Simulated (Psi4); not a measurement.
CH$_{2}$F$_{2}$, triplet, at the geometry of the source list (a higher spin typed on purpose: for a closed-shell molecule this is an excited state); CCSD(T)/def2-SV(P) in Psi4.

The Psi4 input:
```
memory 2 GB

molecule {
0 3
  F    -1.06630000   -0.74440000   -0.06750000
  C    -0.00230000    0.07460000    0.00820000
  F     1.10940000   -0.67610000   -0.08880000
  H    -0.00830000    0.57280000    0.98710000
  H    -0.03250000    0.77310000   -0.83900000
}

set basis def2-sv(p)
set reference uhf
set puream true

energy('ccsd(t)')
print_variables()
```

Task: Predict the main parts of the log of this Psi4 run.

Result: 
```
   => Loading Basis Set <=

    Name: DEF2-SV(P)
    Role: ORBITAL
    Keyword: BASIS

         ---------------------------------------------------------
                                   SCF
               by Justin Turney, Rob Parrish, Andy Simmonett
                          and Daniel G. A. Smith
                              UHF Reference
         ---------------------------------------------------------

  ==> Geometry <==

    Molecular point group: c1
    Full point group: C1

    Geometry (in Angstrom), charge = 0, multiplicity = 3:

       Center              X                  Y                   Z               Mass
    ------------   -----------------  -----------------  -----------------  -----------------
         F           -1.080721774457    -0.268829306004    -0.015170390595    18.998403162730
         C           -0.016721774457     0.550170693996     0.060529609405    12.000000000000
         F            1.094978225543    -0.200529306004    -0.036470390595    18.998403162730
         H           -0.022721774457     1.048370693996     1.039429609405     1.007825032230
         H           -0.046921774457     1.248670693996    -0.786670390595     1.007825032230

  Running in c1 symmetry.

  Rotational constants: A =      1.65371  B =      0.36086  C =      0.31505 [cm^-1]
  Rotational constants: A =  49576.85856  B =  10818.20833  C =   9444.98041 [MHz]
  Nuclear repulsion =   77.819809352036870

  Charge       = 0
  Multiplicity = 3
  Electrons    = 26
  Nalpha       = 14
  Nbeta        = 12

  ==> Algorithm <==

  SCF Algorithm Type is PK.
  DIIS enabled.
  MOM disabled.
  Fractional occupation disabled.
  Guess Type is SAD.
  Energy threshold   = 1.00e-08
  Density threshold  = 1.00e-08
  Integral threshold = 1.00e-12

  ==> Primary Basis <==

  Basis Set: DEF2-SV(P)
    Blend: DEF2-SV(P)
    Number of shells: 22
    Number of basis functions: 46
    Number of Cartesian functions: 49
    Spherical Harmonics?: true
    Max angular momentum: 2

  ==> Integral Setup <==

  Using in-core PK algorithm.
   Calculation information:
      Number of atoms:                   5
      Number of AO shells:              22
      Number of primitives:             44
      Number of atomic orbitals:        49
      Number of basis functions:        46

      Integral cutoff                 1.00e-12
      Number of threads:                 1

  Performing in-core PK
  Using 1169642 doubles for integral storage.
[...]
  @UHF Final Energy:  -237.25950197143743
    Total Energy =                       -237.2595019714374303
[...]
      9  11   5   0        -0.0266589295
     13  10   6   3        -0.0257453185
     12  10   6   0         0.0252988299
     11   9   9  11        -0.0231327902

    SCF energy       (wfn)                    = -237.259501971437430
    Reference energy (file100)                = -237.259501971440898

    Opposite-spin MP2 correlation energy      =   -0.379172955883826
    Same-spin MP2 correlation energy          =   -0.151130385150243
    Singles MP2 correlation energy            =   -0.000000000000000
    MP2 correlation energy                    =   -0.530303341034068
      * MP2 total energy                      = -237.789805312474954

    Opposite-spin CCSD correlation energy     =   -0.404188259009428
    Same-spin CCSD correlation energy         =   -0.134949870976652
    Singles CCSD correlation energy           =    0.000000000000000
    CCSD correlation energy                   =   -0.539138129986080
      * CCSD total energy                     = -237.798640101426969

            **************************
            *                        *
            *        CCTRIPLES       *
            *                        *
            **************************

    Wave function   =    CCSD_T
    Reference wfn   =      UHF

    Nuclear Rep. energy (wfn)                =   77.819809352036870
    SCF energy          (wfn)                = -237.259501971437430
    Reference energy    (file100)            = -237.259501971440898
    CCSD energy         (file100)            =   -0.539138129986080
    Total CCSD energy   (file100)            = -237.798640101426969

    Number of ijk index combinations:
    Spin Case AAA:                                 364
    Spin Case BBB:                                 220
    Spin Case AAB:                                1092
    Spin Case ABB:                                 924
    AAA (T) energy                             =   -0.000236685923957
    BBB (T) energy                             =   -0.000621228376745
    AAB (T) energy                             =   -0.006439109374052
    ABB (T) energy                             =   -0.007199237731055
    (T) energy                                   =   -0.014496261405809
      * CCSD(T) total energy                     = -237.813136362832779

  Variable Map:
  ----------------------------------------------------------------------------
[...]
  Array Variable Map:
  ----------------------------------------------------------------------------
[...]
[...]
```
